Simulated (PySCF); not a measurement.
**One shape, several levels: C2H3Cl3 (1,1,1-trichloroethane)**

Aim: a comparison of 6 runs (HF/STO-3G, B2PLYP/def2-SVP, B3LYP/def2-SVP, CAM-B3LYP/def2-SVP, SVWN5/def2-SVP, wB97M-V/def2-SVP) of C2H3Cl3 (1,1,1-trichloroethane). 

Program for the calculation: PySCF 2.14.0.

1 further run of the same task is left out (set aside as unsound or not needed).

## 1. The structure to begin with

The species is C2H3Cl3 (8 atoms), meant as a singlet with charge 0. SMILES: `CC(Cl)(Cl)Cl`. One bond was lengthened or shortened from a relaxed shape.

Bond lengths: C1–C2 1.507 Å, C2–Cl3 1.775 Å, C2–Cl4 1.775 Å, C2–Cl5 2.041 Å, C1–H6 1.090 Å, C1–H7 1.090 Å, C1–H8 1.090 Å. Some angles: C1–C2–Cl3 110.1°, C1–C2–Cl4 110.1°, C1–C2–Cl5 110.1°, Cl3–C2–Cl4 108.9°, Cl3–C2–Cl5 108.9°, Cl4–C2–Cl5 108.9°, C2–C1–H6 109.4°, C2–C1–H7 109.4°, C2–C1–H8 109.4°, H6–C1–H7 109.6°.

## 2. A single-point energy at HF/STO-3G (run 1)

The input, job.py:

```python
from pyscf import gto, scf

mol = gto.M(
    atom=[
    ('C', (-0.464116, -0.379946, 0.763247)),
    ('C', (-0.101836, 0.341684, -0.509573)),
    ('Cl', (-0.493836, 2.066954, -0.364323)),
    ('Cl', (-1.008176, -0.340076, -1.875273)),
    ('Cl', (1.896280, 0.147470, -0.880430)),
    ('H', (-1.532136, -0.269036, 0.950017)),
    ('H', (-0.218906, -1.437006, 0.661607)),
    ('H', (0.098194, 0.047284, 1.593387)),
],
    basis='sto-3g',
    spin=0,
    verbose=4,
    max_memory=1860,
)

calc0 = scf.RHF(mol)
calc0.conv_tol = 1e-10
calc0.kernel()
if not calc0.converged:
    calc0 = calc0.newton().run(calc0.mo_coeff, calc0.mo_occ)

e_tot = calc0.e_tot
print(f'total energy: {e_tot:.8f} hartree')
```

The run is started by

```sh
$ OMP_NUM_THREADS=1 python job.py
```

The log of the run:

```text
PySCF version 2.14.0

[... 62 lines left out ...]
converged SCF energy = -1440.26312240523
total energy: -1440.26312241 hartree
```

Wall time 2 s (1 thread of Intel Xeon at 2.70GHz, shared host); peak memory 0.1 GiB.

## 3. The energy at B2PLYP/def2-SVP (run 2)

The input, input.py:

```python
from pyscf import gto, dft, mp

molecule = gto.M(
    atom='''
C     -0.464116    -0.379946     0.763247
C     -0.101836     0.341684    -0.509573
Cl    -0.493836     2.066954    -0.364323
Cl    -1.008176    -0.340076    -1.875273
Cl     1.896280     0.147470    -0.880430
H     -1.532136    -0.269036     0.950017
H     -0.218906    -1.437006     0.661607
H      0.098194     0.047284     1.593387
''',
    charge=0,
    spin=0,
    basis='def2-svp',
    verbose=3,
    max_memory=1860,
)

mf = dft.RKS(molecule)
mf.xc = '0.53*HF + 0.47*B88, 0.73*LYP'
mf.grids.level = 5
mf.conv_tol = 1e-10
mf.kernel()
if not mf.converged:
    mf = mf.newton().run(mf.mo_coeff, mf.mo_occ)

pt = mp.MP2(mf, frozen=17).run()
e_tot = mf.e_tot + 0.27 * pt.e_corr
print('PT2 part  %.8f' % (0.27 * pt.e_corr))
print('Final energy', e_tot)
```

The run is started by

```sh
$ OMP_NUM_THREADS=1 python input.py
```

The log of the run:

```text
converged SCF energy = -1457.33807359893
E(RMP2) = -1458.19138775888  E_corr = -0.853314159949643
E(SCS-RMP2) = -1458.16991971066  E_corr = -0.831846111731106
PT2 part  -0.23039482
Final energy -1457.5684684221133
```

Wall time 30 s (1 thread of Intel Xeon at 2.70GHz, shared host); peak memory 0.51 GiB.

Runs 3 to 4 aren't shown in full; the table further down has their settings and results.

## 4. A single-point energy at SVWN5/def2-SVP (run 5)

The input, geometry.xyz:

```xyz
8
C2H3Cl3
C     -0.464116    -0.379946     0.763247
C     -0.101836     0.341684    -0.509573
Cl    -0.493836     2.066954    -0.364323
Cl    -1.008176    -0.340076    -1.875273
Cl     1.896280     0.147470    -0.880430
H     -1.532136    -0.269036     0.950017
H     -0.218906    -1.437006     0.661607
H      0.098194     0.047284     1.593387
```

The input, calc.py:

```python
from pyscf import gto, dft

mol = gto.M(
    atom='geometry.xyz',
    max_memory=1860,
    basis='def2-svp',
    verbose=4,
)

myscf = dft.RKS(mol, xc='svwn')
myscf.grids.level = 5
myscf.conv_tol = 1e-10
myscf.kernel()
if not myscf.converged:
    myscf = myscf.newton().run(myscf.mo_coeff, myscf.mo_occ)

etot = myscf.e_tot
print(f'total energy: {etot:.8f} hartree')
```

The run is started by

```sh
$ OMP_NUM_THREADS=1 python calc.py
```

The log of the run:

```text
PySCF version 2.14.0

[... 80 lines left out ...]
converged SCF energy = -1452.93381818814
total energy: -1452.93381819 hartree
```

Run time: 14 s. Hardware: 1 thread of Intel Xeon at 2.70GHz, shared host; peak memory 0.33 GiB.

## 5. The energy at wB97M-V/def2-SVP (run 6)

The input, input.py:

```python
from pyscf import gto, dft

system = gto.Mole()
system.atom = '''
C     -0.877052    -0.717994     1.442328
C     -0.192442     0.645689    -0.962953
Cl    -0.933215     3.905977    -0.688471
Cl    -1.905177    -0.642651    -3.543752
Cl     3.583450     0.278678    -1.663772
H     -2.895317    -0.508404     1.795272
H     -0.413672    -2.715548     1.250256
H      0.185560     0.089354     3.011065
'''
system.unit = 'bohr'
system.charge = 0
system.basis = 'def2-svp'
system.spin = 0
system.max_memory = 1860
system.verbose = 3
system.build()

myscf = dft.RKS(system, xc='wb97m-v')
myscf.nlcgrids.level = 1
myscf.conv_tol = 1e-10
myscf.grids.level = 5
myscf.kernel()
if not myscf.converged:
    myscf = myscf.newton().run(myscf.mo_coeff, myscf.mo_occ)

energy = myscf.e_tot
print(f'total energy: {energy:.8f} hartree')
```

The run is started by

```sh
$ OMP_NUM_THREADS=1 python input.py
```

The log of the run:

```text
converged SCF energy = -1458.00245978304
total energy: -1458.00245978 hartree
```

It took 2.6 min on 1 thread of Intel Xeon at 2.70GHz, shared host; peak memory 0.56 GiB.

## 6. Overview of the runs

| run | level | frozen core orbitals | integration grid | energy (Eh) | dipole moment (D) | HOMO energy (eV) | LUMO energy (eV) | wall time |
| --- | --- | --- | --- | --- | --- | --- | --- | --- |
| 1 | HF/STO-3G | – | – | -1440.263122 | 2.73 | -10.84 | 4.53 | 2 s |
| 2 | B2PLYP/def2-SVP | 17 | 5 | -1457.568468 | 2.26 | -9.75 | -0.21 | 30 s |
| 3 | B3LYP/def2-SVP | – | 5 | -1458.142841 | 2.15 | -8.11 | -1.93 | 25 s |
| 4 | CAM-B3LYP/def2-SVP | – | 5 | -1458.088960 | 2.16 | -9.82 | -0.50 | 51 s |
| 5 | SVWN5/def2-SVP | – | 5 | -1452.933818 | 2.14 | -7.00 | -2.84 | 14 s |
| 6 | wB97M-V/def2-SVP | – | 5 | -1458.002460 | 2.17 | -10.76 | 0.49 | 2.6 min |

## 7. What came out

```
            quantity           value
 run 6: total energy  -1458.00246 Eh
run 6: dipole moment          2.17 D
  run 6: HOMO energy       -10.76 eV
  run 6: LUMO energy         0.49 eV
run 6: HOMO–LUMO gap        11.26 eV
```

What this shows: The dipole moment (its size) runs from 2.14 D (SVWN5/def2-SVP) to 2.73 D (HF/STO-3G). The two ends differ in method and basis. The HOMO–LUMO gap runs from 4.16 eV (SVWN5/def2-SVP) to 15.37 eV (HF/STO-3G). Totals of different functionals can't be ranked against each other. In run 1 the basis is minimal, so the values are rough. All runs together took 4.7 min, the longest 2.6 min.
